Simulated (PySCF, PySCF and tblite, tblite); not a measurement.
# C₄H₉+: a path driven as a shift of bonds, and NMR exchange

Aim: the barrier and rate of a shift of bonds in C₄H₉+ (`C[C+](C)C`), and what it does to NMR lines.

Computed with tblite 0.8.0 (tight binding) and PySCF 2.14.0 (DFT, with response routines of our own); each step states its level. Atoms count from 0 throughout.

## (1) The molecule as given

13 atoms, charge 1, multiplicity 1; geometry from: force field or distance geometry start.

Bonds of the start (Å): C0–C1 1.49, C0–H4 1.09, C0–H5 1.10, C0–H6 1.10, C1–C2 1.49, C1–C3 1.49, C2–H7 1.09, C2–H8 1.09, C2–H9 1.10, C3–H10 1.09, C3–H11 1.10, C3–H12 1.09.

## (2) GFN2-xTB relaxation, start minimum

What the job is given:

```
{"job": {"xc": "GFN2-xTB", "basis": "xTB", "kind": "relax"}, "charge": 1, "multiplicity": 1}
C     -1.935100    -0.032900     0.948700
C     -1.736500    -1.438500     0.506300
C     -1.335400    -1.710400    -0.898400
C     -1.404300    -2.460700     1.542200
H     -0.984200     0.461300     1.133200
H     -2.535300     0.009600     1.870000
H     -2.489100     0.536800     0.183200
H     -1.538600    -2.743300    -1.168600
H     -0.274100    -1.510400    -1.048400
H     -1.920200    -1.073200    -1.581600
H     -0.351300    -2.403700     1.830500
H     -2.016700    -2.327800     2.450000
H     -1.606300    -3.475800     1.185800
```

The run is started by

```bash
OMP_NUM_THREADS=1 python ens_run.py task.json out
```

One launch serves the whole session.

The log of the run:

```text
step      E/eV     max force
  0    -344.72892    2.850
  1    -344.91978    1.538
  2    -344.99716    0.521
  3    -345.01837    0.212
  4    -345.02452    0.176
  5    -345.02906    0.152
  6    -345.03431    0.182
  7    -345.03672    0.110
  8    -345.03757    0.081
  9    -345.03820    0.084
 10    -345.03914    0.103
 11    -345.04010    0.091
 12    -345.04073    0.063
 13    -345.04102    0.048
 14    -345.04128    0.054
 15    -345.04163    0.060
 16    -345.04194    0.045
 17    -345.04210    0.025
 18    -345.04214    0.012
 19    -345.04215    0.009
 20    -345.04216    0.006
 21    -345.04216    0.002
 22    -344.92892    1.139
 23    -345.03703    0.539
 24    -345.06736    0.406
 25    -345.07468    0.229
 26    -345.07671    0.059
 27    -345.07691    0.051
 28    -345.07781    0.075
 29    -345.07837    0.071
 30    -345.07902    0.065
 31    -345.07966    0.076
 32    -345.08075    0.112
 33    -345.08256    0.150
 34    -345.08525    0.142
 35    -345.08796    0.158
 36    -345.09046    0.163
 37    -345.09311    0.163
 38    -345.09611    0.184
 39    -345.09938    0.181
 40    -345.10228    0.176
 41    -345.10456    0.164
 42    -345.10638    0.162
 43    -345.10849    0.125
 44    -345.11068    0.103
 45    -345.11189    0.104
 46    -345.11347    0.123
 47    -345.11514    0.127
 48    -345.11694    0.099
 49    -345.11787    0.075
 50    -345.11821    0.043
 51    -345.11843    0.045
 52    -345.11864    0.042
 53    -345.11891    0.062
 54    -345.11905    0.055
 55    -345.11917    0.026
 56    -345.11921    0.008
 57    -345.11922    0.006
 58    -345.11922    0.005
 59    -345.11923    0.004
 60    -345.11923    0.002
```

The energy fell by 0.390 eV, and the atoms moved 0.45 Å (root mean square).

## (3) Relaxed scan, to the middle

What the job is given:

```
{"job": {"xc": "GFN2-xTB", "basis": "xTB", "coordinate": [["d", [4, 0], 1], ["d", [4, 1], -1]], "kind": "drive"}, "charge": 1, "multiplicity": 1}
C     -1.920012    -0.062729     0.954139
C     -1.548298    -1.397539     0.533731
C     -1.333086    -1.680299    -0.869972
C     -1.391910    -2.449490     1.516377
H     -1.172319     0.658273     0.604857
H     -2.058644     0.040911     2.027015
H     -2.828825     0.252668     0.429414
H     -1.985795    -2.501278    -1.187432
H     -0.329083    -2.094263    -1.016447
H     -1.476708    -0.822103    -1.521183
H     -0.658569    -2.146223     2.271963
H     -2.314524    -2.554739     2.098131
H     -1.110743    -3.410798     1.094575
```

The log of the run:

```text
point  coordinate     E/eV
  0     -0.854     -345.08330
  1     -0.708     -344.98215
  2     -0.557     -344.82229
  3     -0.392     -344.64005
  4     -0.226     -344.44016
  5     -0.054     -344.24642
```

The highest point is number 5, 19.3 kcal/mol above the first.

## (4) Relaxed scan, from the middle, back

What the job is given:

```
{"job": {"xc": "GFN2-xTB", "basis": "xTB", "coordinate": [["d", [4, 0], 1], ["d", [4, 1], -1]], "kind": "drive"}, "charge": 1, "multiplicity": 1}
C     -2.077397    -0.043014     0.944344
C     -1.568907    -1.297739     0.555038
C     -1.479019    -1.684622    -0.871603
C     -1.277096    -2.347972     1.559225
H     -0.838101    -0.223159     0.774094
H     -2.303779     0.170401     1.981297
H     -2.476652     0.651816     0.216524
H     -2.213733    -2.469161    -1.063598
H     -0.508918    -2.120313    -1.108876
H     -1.679187    -0.860153    -1.550085
H     -1.071834    -1.946304     2.547828
H     -2.163401    -2.981039     1.648772
H     -0.460169    -2.996689     1.250510
```

The log of the run:

```text
point  coordinate     E/eV
  0     -0.231     -344.44609
  1     -0.350     -344.58928
  2     -0.465     -344.72698
  3     -0.578     -344.85572
  4     -0.684     -344.95879
  5     -0.791     -345.05102
  6     -0.892     -345.09935
  7     -0.987     -345.10715
```

## (5) Relaxed scan, from the middle, on

job is that of step 4.

The log of the run:

```text
point  coordinate     E/eV
  0      0.024     -344.16315
  1      0.158     -344.02474
  2      0.293     -343.89509
  3      0.431     -343.77716
  4      0.569     -343.67823
  5      0.703     -343.59519
  6      0.832     -343.51577
  7      0.952     -343.42729
```

The highest point is number 7, 17.0 kcal/mol above the first.

## (6) Nudged elastic band, leg 1

What the job is given:

```
{"job": {"xc": "GFN2-xTB", "basis": "xTB", "kind": "neb"}, "charge": 1, "multiplicity": 1}
C     -1.927602    -0.062672     0.940045
C     -1.545532    -1.396823     0.527021
C     -1.315693    -1.683268    -0.873550
C     -1.395095    -2.444921     1.514529
H     -1.183012     0.662253     0.592720
H     -2.075174     0.043397     2.011505
H     -2.835635     0.243938     0.408631
H     -2.006752    -2.468202    -1.202820
H     -0.333264    -2.147953    -1.008690
H     -1.413082    -0.818115    -1.524025
H     -0.643477    -2.145657     2.254162
H     -2.308208    -2.531944     2.113247
H     -1.130025    -3.412308     1.096313
```

The log of the run:

```text
image   E - E0 / eV
  0       0.0000
  1       0.0059
  2       0.0296
  3       0.3248
  4       1.0840
  5       1.7319
  6       1.7319
```

The run did not converge, so its numbers are no properties of the molecule.

## (7) Saddle search, leg 1

What the job is given:

```
{"job": {"xc": "GFN2-xTB", "basis": "xTB", "kind": "saddle"}, "charge": 1, "multiplicity": 1}
C     -0.695992     1.321665     0.412320
C      0.153742     0.250936     0.052240
C      0.082926    -0.213799    -1.412621
C      0.288635    -0.881954     1.086457
H      1.197703     0.605071     0.061743
H     -0.968299     1.500825     1.444526
H     -1.126405     1.977692    -0.333341
H     -0.737445    -0.924359    -1.503978
H      0.990344    -0.725549    -1.719361
H     -0.104955     0.608682    -2.096493
H      0.432080    -0.504998     2.095344
H     -0.626084    -1.472175     1.076744
H      1.113750    -1.542036     0.836419
```

The log of the run:

```text
step      E/eV     max force
  0    -343.42729   0.8609
  1    -343.47026   0.4864
  2    -343.47299   0.3816
  3    -343.47276   0.3552
  4    -343.45204   0.5906
  5    -343.48148   0.3489
  6    -343.47678   0.3537
  7    -343.46410   0.3631
  8    -343.44500   0.3946
  9    -343.43084   0.3785
 10    -343.39721   0.4245
 11    -343.42893   0.3174
 12    -343.45554   0.2799
 13    -343.46192   0.2732
 14    -343.50206   0.2933
 15    -343.55628   0.3944
 16    -343.51556   0.3734
 17    -343.47025   0.4286
 18    -343.46098   0.3810
 19    -343.41490   0.5883
 20    -343.45973   0.2682
 21    -343.42464   0.2458
 22    -343.38759   0.4135
 23    -343.41773   0.2161
 24    -343.40490   0.2024
 25    -343.38863   0.1837
 26    -343.37344   0.1665
 27    -343.37495   0.1553
 28    -343.37356   0.1342
 29    -343.37442   0.0088
 30    -343.37447   0.0638
 31    -343.37485   0.0240
 32    -343.37498   0.0251
 33    -343.37501   0.0024
lowest wavenumbers (cm-1): -373.7 122.3 200.8 325.2 395.4 488.1
```

Point group C1; 1 imaginary mode, 374i cm⁻¹, carried by H5, C1, C0, C2. It was not shown to link both ends.

## (8) Saddle search, leg 1

What the job is given:

```
{"job": {"xc": "GFN2-xTB", "basis": "xTB", "kind": "saddle"}, "charge": 1, "multiplicity": 1}
C     -0.751556     1.308706     0.408804
C      0.129253     0.238642     0.051457
C      0.096792    -0.223297    -1.415404
C      0.292994    -0.888956     1.086428
H      1.208526     0.630051     0.068368
H     -0.998737     1.521655     1.446911
H     -1.142893     1.999651    -0.334398
H     -0.736389    -0.916747    -1.543207
H      1.005286    -0.748811    -1.699458
H     -0.054353     0.610785    -2.095965
H      0.454230    -0.497653     2.088560
H     -0.621064    -1.484950     1.106220
H      1.117912    -1.549075     0.831685
```

The log of the run:

```text
step      E/eV     max force
  0    -343.38718   1.4291
  1    -343.48321   0.7898
  2    -343.52826   0.5729
  3    -343.56398   0.5995
  4    -343.60027   0.6529
  5    -343.65155   0.8084
  6    -343.79364   0.9157
  7    -343.93534   1.1088
  8    -344.09724   1.2534
  9    -344.25531   1.2984
 10    -344.48744   1.7789
 11    -344.71938   1.2910
 12    -344.86976   0.8868
 13    -344.96610   0.5730
 14    -345.03384   0.4054
 15    -345.06747   0.4651
 16    -345.07309   0.1312
 17    -345.07385   0.1928
 18    -345.07334   0.3795
 19    -345.07783   0.0469
 20    -345.07975   0.0713
 21    -345.08371   0.0452
 22    -345.08819   0.1844
 23    -345.08594   0.0352
 24    -345.08873   0.0620
 25    -345.09114   0.1010
 26    -345.09389   0.0694
 27    -345.09826   0.0893
 28    -345.10248   0.0986
 29    -345.10550   0.1474
 30    -345.10710   0.0699
 31    -345.10831   0.1197
 32    -345.10682   0.0297
 33    -345.10058   0.2832
 34    -345.10509   0.0486
 35    -345.10516   0.0613
 36    -345.10494   0.0509
 37    -345.10378   0.0937
 38    -345.10485   0.0330
 39    -345.10455   0.0404
 40    -345.10419   0.0437
 41    -345.10379   0.0237
 42    -345.10317   0.0458
 43    -345.10289   0.0459
 44    -345.10278   0.0724
 45    -345.10302   0.0057
 46    -345.10303   0.0010
lowest wavenumbers (cm-1): -105.4 134.0 191.6 402.3 406.8 438.8
```

Point group Cs; 1 imaginary mode, 105i cm⁻¹, carried by H11, H7, H12, H8. It was not shown to link both ends.

## (9) DFT refinement, start: B3LYP-D3(BJ)/def2-SVP

What the job is given:

```
{"job": {"xc": "B3LYP", "basis": "def2-SVP", "kind": "refine"}, "charge": 1, "multiplicity": 1}
C     -1.920012    -0.062729     0.954139
C     -1.548298    -1.397539     0.533731
C     -1.333086    -1.680299    -0.869972
C     -1.391910    -2.449490     1.516377
H     -1.172319     0.658273     0.604857
H     -2.058644     0.040911     2.027015
H     -2.828825     0.252668     0.429414
H     -1.985795    -2.501278    -1.187432
H     -0.329083    -2.094263    -1.016447
H     -1.476708    -0.822103    -1.521183
H     -0.658569    -2.146223     2.271963
H     -2.314524    -2.554739     2.098131
H     -1.110743    -3.410798     1.094575
```

The log of the run:

```text
step      E/eV     max force
  0     -4284.39961   0.4719
  1     -4284.44443   0.0877
  2     -4284.44471   0.0087
```

Wall time 26 s (1 thread of Arm Neoverse N1, shared host); peak memory 0.52 GiB.

Gain 0.045 eV; displacement 0.02 Å root mean square.

DFT refinement, saddle of leg 1: B3LYP-D3(BJ)/def2-SVP:

What the job is given:

```
{"job": {"xc": "B3LYP", "basis": "def2-SVP", "kind": "refine"}, "charge": 1, "multiplicity": 1}
C     -0.718575     1.248477     0.349558
C      0.263963     0.272043     0.139423
C      0.007037    -0.190099    -1.369254
C      0.377211    -0.881127     1.105396
H      1.242339     0.765371    -0.013520
H     -1.479055     1.149623     1.118495
H     -0.793397     2.117932    -0.292468
H     -0.958065    -0.683453    -1.430718
H      0.795330    -0.901060    -1.603313
H      0.045394     0.634259    -2.074923
H      0.591154    -0.523993     2.111070
H     -0.548495    -1.451943     1.151801
H      1.175158    -1.556031     0.808454
```

The log of the run:

```text
step      E/eV     max force
  0     -4282.85519   0.6882
  1     -4282.89652   0.2235
  2     -4282.88850   0.2612
  3     -4282.88837   0.3314
  4     -4282.89023   0.2635
  5     -4282.89027   0.2392
  6     -4282.89207   0.1903
  7     -4282.89607   0.0847
  8     -4282.89561   0.1343
  9     -4282.89450   0.3761
 10     -4282.89637   0.0631
 11     -4282.89583   0.1017
 12     -4282.89309   0.2455
 13     -4282.89598   0.0916
 14     -4282.89568   0.1127
 15     -4282.89618   0.0494
 16     -4282.89621   0.0269
 17     -4282.89622   0.0070
```

It took 2.6 min on 1 thread of Arm Neoverse N1, shared host; peak memory 0.52 GiB.

The energy fell by 0.041 eV, and the atoms moved 0.09 Å (root mean square).

DFT refinement, end: B3LYP-D3(BJ)/def2-SVP:

What the job is given:

```
{"job": {"xc": "B3LYP", "basis": "def2-SVP", "kind": "refine"}, "charge": 1, "multiplicity": 1}
C     -2.302384    -0.091473     0.938661
C     -1.418596    -1.158051     0.578263
C     -1.452705    -1.618627    -0.888989
C     -1.248552    -2.286103     1.611722
H     -0.340680    -0.762842     0.593159
H     -2.547993     0.119555     1.977533
H     -2.697825     0.598830     0.197036
H     -2.283712    -2.314894    -1.015634
H     -0.542996    -2.140636    -1.175605
H     -1.608322    -0.784401    -1.568365
H     -1.086460    -1.895241     2.613887
H     -2.160449    -2.885350     1.632951
H     -0.421876    -2.943042     1.354468
```

The log of the run:

```text
step      E/eV     max force
  0     -4282.70364   1.6263
  1     -4282.87302   1.0761
  2     -4282.99607   0.8500
  3     -4283.10711   0.8096
  4     -4283.21714   0.8765
  5     -4283.33689   0.9953
  6     -4283.48569   1.0717
  7     -4283.63990   1.1400
  8     -4283.81623   1.0891
  9     -4283.97411   1.5760
 10     -4284.05680   1.6593
 11     -4284.16859   1.1492
 12     -4284.26843   0.7121
 13     -4284.34157   0.5949
 14     -4284.39527   0.5045
 15     -4284.38724   0.7454
 16     -4284.41486   0.3730
 17     -4284.42276   0.3545
 18     -4284.42606   0.2804
 19     -4284.43046   0.1848
 20     -4284.43255   0.1516
 21     -4284.43486   0.0775
 22     -4284.43801   0.2656
 23     -4284.44040   0.2317
 24     -4284.44294   0.1737
```

Wall time 3.7 min (1 thread of Arm Neoverse N1, shared host); peak memory 0.52 GiB.

**What went wrong.** The run ended before it met its thresholds. Numbers from the part that failed are no properties of the molecule.

## (10) Shieldings, start: CAM-B3LYP/pcSseg-1

What the job is given:

```
{"job": {"kind": "nmr", "xc": "CAM-B3LYP", "basis": "pcSseg-1", "pop": false}, "charge": 1, "multiplicity": 1}
C     -1.920012    -0.062729     0.954139
C     -1.548298    -1.397539     0.533731
C     -1.333086    -1.680299    -0.869972
C     -1.391910    -2.449490     1.516377
H     -1.172319     0.658273     0.604857
H     -2.058644     0.040911     2.027015
H     -2.828825     0.252668     0.429414
H     -1.985795    -2.501278    -1.187432
H     -0.329083    -2.094263    -1.016447
H     -1.476708    -0.822103    -1.521183
H     -0.658569    -2.146223     2.271963
H     -2.314524    -2.554739     2.098131
H     -1.110743    -3.410798     1.094575
```

The log of the run:

```text
coarse grid: 9928 points
cycle   1  E = -157.3551450570  dE =  6.945e-01  |g| = 3.610e-01  |ddm| = 2.909e+00
cycle   2  E = -157.3638587171  dE = -8.714e-03  |g| = 3.342e-01  |ddm| = 5.922e-01
cycle   3  E = -157.3891181772  dE = -2.526e-02  |g| = 2.593e-02  |ddm| = 2.450e-01
cycle   4  E = -157.3892947741  dE = -1.766e-04  |g| = 7.955e-03  |ddm| = 4.132e-02
cycle   5  E = -157.3893109831  dE = -1.621e-05  |g| = 1.983e-03  |ddm| = 8.815e-03
cycle   6  E = -157.3893121846  dE = -1.201e-06  |g| = 2.695e-04  |ddm| = 2.206e-03
final grid: 93184 points
cycle   7  E = -157.4229639928  dE = -2.190e-05  |g| = 3.830e-03  |ddm| = 1.274e-02
cycle   8  E = -157.4229654666  dE = -1.474e-06  |g| = 3.010e-03  |ddm| = 4.843e-03
cycle   9  E = -157.4229676569  dE = -2.190e-06  |g| = 9.228e-05  |ddm| = 2.004e-03
cycle  10  E = -157.4229676592  dE = -2.320e-09  |g| = 7.898e-05  |ddm| = 2.103e-04
cycle  11  E = -157.4229676607  dE = -1.480e-09  |g| = 6.878e-06  |ddm| = 6.529e-05
cycle  12  E = -157.4229676608  dE = -3.809e-11  |g| = 2.189e-06  |ddm| = 1.811e-05
converged SCF energy = -157.4229676608

GIAO shielding tensors (ppm)
atom      isotropic    diamagn.    paramagn.     s11        s22        s33       span
  0 C      133.487     252.429    -118.942     88.865    148.353    163.243     74.378
  1 C     -177.403     264.580    -441.984   -347.300   -347.195    162.286    509.586
  2 C      133.464     252.083    -118.619     88.861    148.300    163.229     74.368
  3 C      133.510     247.410    -113.900     88.915    148.377    163.238     74.322
  4 H       27.550      33.099      -5.549     24.213     26.694     31.743      7.531
  5 H       27.742      30.050      -2.307     24.356     28.011     30.859      6.503
  6 H       27.547      27.726      -0.178     24.212     26.698     31.733      7.521
  7 H       27.551      25.632       1.919     24.215     26.699     31.739      7.525
  8 H       27.548      31.010      -3.463     24.211     26.694     31.738      7.527
  9 H       27.739      31.950      -4.211     24.355     28.015     30.849      6.494
 10 H       27.550      28.577      -1.026     24.214     26.696     31.741      7.528
 11 H       27.552      23.190       4.362     24.214     26.694     31.748      7.534
 12 H       27.740      26.954       0.786     24.356     28.013     30.853      6.497
```

Run time: 15 s. Hardware: 1 thread of Arm Neoverse N1, shared host; peak memory 0.56 GiB.

Key values: HOMO -17.82 eV, LUMO -7.49 eV.

## (11) Shieldings, saddle of leg 1: CAM-B3LYP/pcSseg-1

What the job is given:

```
{"job": {"kind": "nmr", "xc": "CAM-B3LYP", "basis": "pcSseg-1", "pop": false}, "charge": 1, "multiplicity": 1}
C     -0.718575     1.248477     0.349558
C      0.263963     0.272043     0.139423
C      0.007037    -0.190099    -1.369254
C      0.377211    -0.881127     1.105396
H      1.242339     0.765371    -0.013520
H     -1.479055     1.149623     1.118495
H     -0.793397     2.117932    -0.292468
H     -0.958065    -0.683453    -1.430718
H      0.795330    -0.901060    -1.603313
H      0.045394     0.634259    -2.074923
H      0.591154    -0.523993     2.111070
H     -0.548495    -1.451943     1.151801
H      1.175158    -1.556031     0.808454
```

The log of the run:

```text
coarse grid: 9928 points
cycle   1  E = -157.2921932457  dE =  6.182e-01  |g| = 3.513e-01  |ddm| = 2.838e+00
cycle   2  E = -157.3018681935  dE = -9.675e-03  |g| = 3.405e-01  |ddm| = 6.828e-01
cycle   3  E = -157.3308886303  dE = -2.902e-02  |g| = 4.526e-02  |ddm| = 2.583e-01
cycle   4  E = -157.3312623975  dE = -3.738e-04  |g| = 2.556e-02  |ddm| = 5.257e-02
cycle   5  E = -157.3314204900  dE = -1.581e-04  |g| = 2.432e-03  |ddm| = 2.002e-02
cycle   6  E = -157.3314222716  dE = -1.782e-06  |g| = 6.005e-04  |ddm| = 3.207e-03
final grid: 93184 points
cycle   7  E = -157.3658471275  dE = -2.384e-05  |g| = 4.012e-03  |ddm| = 1.301e-02
cycle   8  E = -157.3658484261  dE = -1.299e-06  |g| = 3.364e-03  |ddm| = 5.115e-03
cycle   9  E = -157.3658511764  dE = -2.750e-06  |g| = 3.586e-04  |ddm| = 2.315e-03
cycle  10  E = -157.3658512034  dE = -2.704e-08  |g| = 1.349e-04  |ddm| = 3.347e-04
cycle  11  E = -157.3658512085  dE = -5.051e-09  |g| = 2.344e-05  |ddm| = 1.210e-04
cycle  12  E = -157.3658512087  dE = -1.839e-10  |g| = 5.699e-06  |ddm| = 2.715e-05
converged SCF energy = -157.3658512087

GIAO shielding tensors (ppm)
atom      isotropic    diamagn.    paramagn.     s11        s22        s33       span
  0 C     -158.471     256.358    -414.829   -393.905   -227.174    145.666    539.570
  1 C       95.871     254.621    -158.751     24.188     95.162    168.263    144.075
  2 C      150.713     248.611     -97.898    104.037    157.720    190.383     86.346
  3 C      165.853     245.809     -79.957    152.663    157.483    187.412     34.749
  4 H       25.729      29.926      -4.198     20.869     25.834     30.483      9.614
  5 H       18.910      28.907      -9.997      6.121     22.967     27.641     21.519
  6 H       18.431      28.758     -10.327      4.902     23.409     26.982     22.081
  7 H       29.398      29.848      -0.450     25.338     27.576     35.280      9.942
  8 H       28.069      29.066      -0.996     24.458     26.954     32.796      8.338
  9 H       29.253      29.118       0.135     24.955     26.419     36.386     11.430
 10 H       29.253      28.355       0.898     25.533     26.179     36.046     10.513
 11 H       29.661      29.526       0.136     26.283     27.433     35.268      8.986
 12 H       29.548      28.793       0.756     25.021     28.167     35.457     10.436
```

Wall time 16 s (1 thread of Arm Neoverse N1, shared host); peak memory 0.56 GiB.

This run: HOMO -16.70 eV, LUMO -8.70 eV.

(Part 1 of 3 ends here.)
